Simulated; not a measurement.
# CH4N2: rigid scan of one bond length from a Python script

Aim: a rigid scan of one bond length, for CH4N2, run from a script. SMILES: N=CN.

Computed with an electronic-structure code, driven from Python. Level of theory: PBE0+D3(BJ)/def2-SVP.

## Step 1: The structure

Bond lengths: N1–C2 1.284 Å, C2–N3 1.317 Å, N1–H4 1.032 Å, C2–H5 1.101 Å, N3–H6 1.039 Å, N3–H7 1.031 Å. Angles: N1–C2–N3 119.5°, N1–C2–H5 125.8°, N3–C2–H5 114.6°, C2–N1–H4 103.4°, C2–N3–H6 118.5°, C2–N3–H7 115.8°, H6–N3–H7 111.3°.

The script holds or builds the structure itself.

## Step 2: The script

File ch4n2_scan.py:

```python
"""Potential curve of CH4N2 along one bond."""

import dft as az
import numpy as np

BASIS = "def2-SVP"
XC = "PBE0"
VDW = "d3bj"


def main() -> None:
    system = (
        az.Crystal.molecule()
        .atom("N", [-0.8775, -0.8677, -0.5594])
        .atom("C", [-0.2093, 0.1753, -0.2219])
        .atom("N", [0.9487, 0.0349, 0.3892])
        .atom("H", [-1.7024, -0.4769, -1.0408])
        .atom("H", [-0.4978, 1.2184, -0.4226])
        .atom("H", [1.239, 0.7607, 1.0739])
        .atom("H", [1.1605, -0.9128, 0.7359])
    )

    symbols = [site.symbol for site in system.cartesian_sites]
    start = np.array([site.position_ang for site in system.cartesian_sites])
    axis = (start[5] - start[2]) / np.linalg.norm(start[5] - start[2])
    moving = [5]
    lengths, energies = [0.914, 0.956, 0.998, 1.039, 1.081, 1.122, 1.164, 1.226], []
    for length in lengths:
        xyz = start.copy()
        xyz[moving] += (length - np.linalg.norm(start[5] - start[2])) * axis
        point = az.Crystal.molecule()
        for symbol, place in zip(symbols, xyz):
            point = point.atom(symbol, place.tolist())
        setup = (
            point.calculation()
            .basis(gaussian=BASIS)
            .functional(XC, dispersion=VDW)
            .scf(lower_state_search="light")
        )
        data = setup.run(threads=1).report
        energies.append(data["free_energy_ev"])
        print(f"r = {length:6.3f} A  E = {energies[-1]:.5f} eV  <S^2> = {abs(data['mean_field']['state']['spin_squared']):.3f}")

    # quartic fit about the minimum
    fit = np.polynomial.Polynomial.fit(lengths, np.array(energies) - min(energies), 4).convert()
    roots = [r.real for r in fit.deriv().roots() if abs(r.imag) < 1e-9 and fit.deriv(2)(r.real) > 0]
    r_e = min(roots, key=lambda r: abs(r - lengths[int(np.argmin(energies))]))
    print(f"minimum of the fit at {r_e:.4f} A, force constant {fit.deriv(2)(r_e):.2f} eV/A^2")


if __name__ == "__main__":
    main()
```

## Step 3: The calls as engine input

The package turns the script's settings into the engine's input (first run):

```yaml
crystal:
  periodic: [false, false, false]
  atoms:
    - { symbol: "N", position_ang: [-0.8775, -0.8677, -0.5594] }
    - { symbol: C, position_ang: [-0.2093, 0.1753, -0.2219] }
    - { symbol: "N", position_ang: [0.9487, 0.0349, 0.3892] }
    - { symbol: H, position_ang: [-1.7024, -0.4769, -1.0408] }
    - { symbol: H, position_ang: [-0.4978, 1.2184, -0.4226] }
    - { symbol: H, position_ang: [1.204032869122816, 0.6732761502216322, 0.9914267154267726] }
    - { symbol: H, position_ang: [1.1605, -0.9128, 0.7359] }
basis:
  gaussian:
    orbitals: def2-SVP
hamiltonian:
  xc: pbe0
  dispersion: d3bj
scf:
  lower_state_search: light
```

## Step 4: The run

Launch:

```console
python ch4n2_scan.py
```

What it wrote:

```text
r =  0.914 A  E = -4073.74415 eV  <S^2> = 0.000
r =  0.956 A  E = -4073.94189 eV  <S^2> = 0.000
r =  0.998 A  E = -4074.02197 eV  <S^2> = 0.000
r =  1.039 A  E = -4074.01269 eV  <S^2> = 0.000
r =  1.081 A  E = -4073.93458 eV  <S^2> = 0.000
r =  1.122 A  E = -4073.80741 eV  <S^2> = 0.000
r =  1.164 A  E = -4073.63804 eV  <S^2> = 0.000
r =  1.226 A  E = -4073.33737 eV  <S^2> = 0.000
minimum of the fit at 1.0131 A, force constant 46.78 eV/A^2
```

Wall time 7.4 s (1 thread of Arm Neoverse V2, shared host); peak memory 0.18 GiB.

## Step 5: Inputs of later runs

The engine's inputs for some of the other runs:

Run 3, against run 1:

```diff
@@ -9 +9 @@
-    - { symbol: H, position_ang: [1.204032869122816, 0.6732761502216322, 0.9914267154267726] }
+    - { symbol: H, position_ang: [1.2274989096111273, 0.7319452931304036, 1.0467735908051632] }
```

Run 5, against run 1:

```diff
@@ -9 +9 @@
-    - { symbol: H, position_ang: [1.204032869122816, 0.6732761502216322, 0.9914267154267726] }
+    - { symbol: H, position_ang: [1.250685592474578, 0.7899159938616896, 1.1014615748100014] }
```

Run 6, against run 1:

```diff
@@ -9 +9 @@
-    - { symbol: H, position_ang: [1.204032869122816, 0.6732761502216322, 0.9914267154267726] }
+    - { symbol: H, position_ang: [1.2621392550938726, 0.8185521231385902, 1.1284761211256444] }
```

## Step 6: The runs side by side

From the records of these 8 runs:

```tsv
run	distance (Å)	energy from run 3 (eV)	SCF cycles	CPU time (s)
1	0.91	0.2778	15	0.86
2	0.96	0.0801	15	0.86
3	1.00	0.0000	15	0.86
4	1.04	0.0093	16	0.95
5	1.08	0.0874	16	0.95
6	1.12	0.2146	15	0.81
7	1.16	0.3839	15	0.82
8	1.23	0.6846	15	0.81
```

## Step 7: Results

| quantity | value |
| --- | --- |
| bond length at the fit's minimum | 1.0131 Å |
| runs compared | 8 |
| range of energy | 0.685 eV |
| lowest point, distance (Å) | 1.00 |

**Reading.** The lowest point, at 1.00, lies inside the range. The ends stand 0.278 and 0.685 eV above it. Caveats:
- The rest of the molecule is held rigid at a force-field or estimated start geometry, and the basis set is modest; single-reference methods fail as a bond breaks.
- The orbitals are restricted, so S² is zero by construction.
